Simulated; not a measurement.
Compare A (`C=COCO`) with its isomer B (`OC1COC1`).

Calculated with an electronic-structure code (gas phase, PBE0-D4/def2-TZVP geometries, no zero-point term in ΔE). CCSD(T)/CBS adds triple-zeta CCSD(T) − MP2 to the extrapolated MP2 energy (def2 sets, frozen cores). Functionals use def2-TZVPP. B3LYP here is the variant with VWN-RPA as its local correlation; programs differ in this. One conformer a species, not always the lowest.

A:

Z-matrix (Å, degrees):
```
C
O 1 1.375
O 1 1.414 2 108.9
H 1 1.095 2 107.3 3 118.8
H 1 1.100 2 112.8 3 -120.3
H 2 0.962 1 108.7 3 64.6
C 3 1.345 1 116.6 2 179.9
C 7 1.330 3 128.1 1 -2.1
H 7 1.085 3 110.3 1 178.1
H 8 1.081 7 118.6 3 -179.9
H 8 1.081 7 123.9 3 -0.3
```

B:

```xyz
11

O    -1.652   -0.409    0.257
C    -0.274   -0.507    0.039
C     0.223    0.306   -1.151
O     1.257    0.903   -0.355
C     0.668    0.395    0.849
H    -1.909   -1.033    0.940
H     0.056   -1.551    0.012
H     0.621   -0.235   -2.012
H    -0.520    1.041   -1.481
H     1.406   -0.082    1.500
H     0.125    1.171    1.402
```

**Question.** Which isomer does CCSD(T)/CBS put lower? Give the gap. (An estimate is asked.)

**Answer.** The program gave: A, by 8.8 kcal/mol.

**Question.** Give E(B) − E(A) in kcal/mol with CCSD(T)/def2-TZVPP, B3LYP, B3LYP-D4, CCSD/def2-TZVPP, B2PLYP, MP2/def2-TZVPP, PBE0-D4. (An estimate is asked.)

**Answer.** The calculation gave: CCSD(T)/def2-TZVPP 8.8, B3LYP 11.8, B3LYP-D4 11.5, CCSD/def2-TZVPP 8.2, B2PLYP 10.8, MP2/def2-TZVPP 8.2, PBE0-D4 6.8. None reverses the order clearly.

Largest T1 diagnostic: 0.012.

From PBE to PBE0 (25 % exact exchange), in def2-TZVPP and without D4, E(B) − E(A) moves by −1.9 kcal/mol. In def2-TZVPP, CCSD(T) changes the Hartree–Fock value by −2.5 kcal/mol (the triples alone add +0.5 kcal/mol) and MP2 changes it by −3.1 kcal/mol.

Wall times of runs on species here (11 atoms): PBE0-D4/def2-TZVPP single point (2 runs), 1.3 to 3.3 s each; B3LYP-D4/def2-TZVPP single point (2 runs), 2 to 5.5 s each; PBE0-D4/def2-TZVP relaxation (2 runs), 14 to 36 s each; CCSD(T)/def2-TZVPP single point (2 runs), 52 s to 3.4 min each. They ran on 4 threads of Arm Neoverse N1 or Intel Xeon Platinum 8581C. The hosts were shared, and the program was a development build.
